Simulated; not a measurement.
Input:

Input:
```yaml
crystal:
  periodic: [false, false, false]
  atoms:
    - {symbol: C, position_ang: [-0.00000000, -0.00000000, -0.62581248]}
    - {symbol: N, position_ang: [0.00000000, 0.00000000, 0.53641070]}
basis:
  gaussian:
    orbitals: def2-TZVPD
hamiltonian:
  xc: {name: B3LYP}
total_charge: 1
magnetization: {spin_polarized: true, initial_magnetization: 2}
```

Question: Which total energy does the run end on?

Answer: -92.22575 Eh (B3LYP/def2-TZVPD). The basis has 74 functions.

This state (charge 1, triplet) is run at the relaxed geometry of the species with charge 0 and multiplicity 2.
